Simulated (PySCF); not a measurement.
Isomers of C4H6F2, mass 92.044 u with the commonest isotopes. Computed with PBE0-D3(BJ)/def2-SVP geometry optimisation, gas phase in PySCF 2.14.0. One conformer each, none proved a minimum here; rigid rotors.

Task: Order these by rotational constant A, smallest first.
A. `[CH3:1][C@H:2]([F:3])/[CH:4]=[CH:5]\[F:6]` with C1–C2–C4–C5 -110°
B. `[CH3:1]/[CH:2]=[CH:3]\[CH:4]([F:5])[F:6]` with C2–C3–C4–F5 -54°
C. `[F:1][CH2:2][C:3]1([F:4])[CH2:5][CH2:6]1` with F1–C2–C3–F4 180°
D. `[CH2:1]=[CH:2][CH2:3][CH:4]([F:5])[F:6]` with C1–C2–C3–C4 -122°, C2–C3–C4–F5 -60°

Result: C (5351 MHz), A (6371 MHz), B (7180 MHz), D (8086 MHz).

Task: Order these by rotational constant C, largest first.
A. `[F:1][CH2:2][C:3]1([F:4])[CH2:5][CH2:6]1` with F1–C2–C3–F4 180°
B. `[CH2:1]=[CH:2][CH2:3][CH:4]([F:5])[F:6]` with C1–C2–C3–C4 -122°, C2–C3–C4–F5 -60°
C. `[CH3:1][C@H:2]([F:3])/[CH:4]=[CH:5]\[F:6]` with C1–C2–C4–C5 -110°

Result: A (2400 MHz), C (1869 MHz), B (1676 MHz).

Task: Order these by out-of-plane moment Σ m c² = (Ia + Ib − Ic)/2, smallest first.
A. `[CH3:1]/[CH:2]=[CH:3]\[CH:4]([F:5])[F:6]` with C2–C3–C4–F5 -54°
B. `[CH2:1]=[CH:2][CH2:3][CH:4]([F:5])[F:6]` with C1–C2–C3–C4 -122°, C2–C3–C4–F5 -60°
C. `[F:1][CH2:2][C:3]1([F:4])[CH2:5][CH2:6]1` with F1–C2–C3–F4 180°
D. `[CH3:1][C@H:2]([F:3])/[CH:4]=[CH:5]\[F:6]` with C1–C2–C4–C5 -110°

Result: A (8.74 u·Å²), B (10.03 u·Å²), C (21.85 u·Å²), D (28.40 u·Å²).

| SMILES | point group | Ia (u·Å²) | Ib (u·Å²) | Ic (u·Å²) | κ | μa (D) | μb (D) | μc (D) |
| --- | --- | --- | --- | --- | --- | --- | --- | --- |
| C=CCC(F)F | C1 | 62.50 | 259.14 | 301.59 | -0.91 | 1.69 | 0.63 | 0.47 |
| FCC1(F)CC1 | Cs | 94.45 | 159.81 | 210.56 | -0.48 | 0.06 | 0.11 | 0.00 |
| C[C@H](F)/C=C\F | C1 | 79.33 | 247.94 | 270.46 | -0.92 | 0.71 | 1.08 | 1.24 |
| C/C=C\C(F)F | C1 | 70.39 | 219.47 | 272.38 | -0.83 | 2.12 | 0.70 | 0.91 |

Cost: 4 timed runs behind this (PBE0-D3(BJ)/def2-SVP geometry optimisation; inputs of 12 atoms) took 33 to 80 s of wall time each, on one thread of Arm Neoverse N1 or Arm Neoverse V2 (where recorded). Some hosts were shared, so the times are rough.
